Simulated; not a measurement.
Input file for the program: R-PBE/def2-TZVPPD on CH2O (SMILES C=O) with ghost functions, monomers drawn apart or pushed together. Files ending in .json are basis or fitting sets from the Basis Set Exchange.

Input:
```yaml
crystal:
  periodic: [false, false, false]
  atoms:
    - {symbol: C, position_ang: [0.17191962, 0.23390376, -0.28015803]}
    - {symbol: O, position_ang: [-0.81601692, -0.03472223, 0.34573301]}
    - {symbol: H, position_ang: [1.15052900, 0.38757413, 0.21128807]}
    - {symbol: H, position_ang: [0.15313179, 0.34125618, -1.38118745]}
basis:
  gaussian:
    orbitals: def2-TZVPPD.json
    ghost_atoms:
      - {symbol: C, position_ang: [-1.39640190, -0.56430549, 4.21511022]}
      - {symbol: Si, position_ang: [0.39333111, -0.09662349, 3.92748489]}
      - {symbol: H, position_ang: [-1.47002674, -1.54592707, 4.68705525]}
      - {symbol: H, position_ang: [-1.93116989, -0.59449929, 3.26593652]}
      - {symbol: H, position_ang: [-1.88692816, 0.16054190, 4.86755803]}
      - {symbol: H, position_ang: [1.13133358, -0.05150025, 5.21644736]}
      - {symbol: H, position_ang: [0.51420323, 1.24121335, 3.29792980]}
      - {symbol: H, position_ang: [1.08140831, -1.08052162, 3.05573210]}
hamiltonian:
  xc: {name: PBE}
scf: {lower_state_search: off}
```

Problem. Predict the final total energy.

Solution. -114.4209 hartree.
